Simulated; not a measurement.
Input (RI-MP2/def2-TZVPPD): A basis named .json is the Basis Set Exchange file of that set.

Input:
```yaml
crystal:
  periodic: [false, false, false]
  atoms:
    - {symbol: C, position_ang: [-0.00121882, -0.00583875, 0.66227812]}
    - {symbol: C, position_ang: [0.00121882, 0.00583875, -0.66227812]}
    - {symbol: H, position_ang: [0.01665750, 0.91035156, 1.24013365]}
    - {symbol: H, position_ang: [-0.02119201, -0.93207417, 1.22382087]}
    - {symbol: H, position_ang: [0.02119201, 0.93207417, -1.22382087]}
    - {symbol: H, position_ang: [-0.01665750, -0.91035156, -1.24013365]}
basis:
  gaussian:
    orbitals: def2-TZVPPD.json
    fitting: {mean_field: def2-universal-jkfit, correlation: def2-TZVPPD-RIFIT.json}
magnetization: {spin_polarized: true, initial_magnetization: 2}
correlation: {method: mp2, electrons: outside_noble_gas}
```

End of the output:

```
Functional definition: HF
integrals: 0.05 GiB planned
222 factors; integrals over basis functions are off by at most 9.2e-1 eV
340 factors; integrals over basis functions are off by at most 6.3e-1 eV
mean field: 0.22 GiB planned
mean field evaluation 1: about -2119.4570 eV, gradient 1.6e1 eV
mean field evaluation 2: about -2120.7063 eV, gradient 5.0e0 eV
mean field evaluation 4: about -2120.8658 eV, gradient 3.8e-1 eV
mean field evaluation 8: about -2120.8685 eV, gradient 2.0e-6 eV
mean field -2120.86849903 eV, -77.9404797632 hartree, gradient 2.0e-6 eV, S^2 2.020289; 0 other end points of the search recorded, 0 dependent functions left out
2 core orbitals not correlated
reference -2120.86849903 eV, -77.9404797632 hartree; 7, 5 occupied and 133, 135 virtual orbitals, 340 factors
second order -7.84822593 eV of doubles, -0.00000000 eV of singles
Total energy: -2128.71672496 eV, -78.2288967463 hartree
```
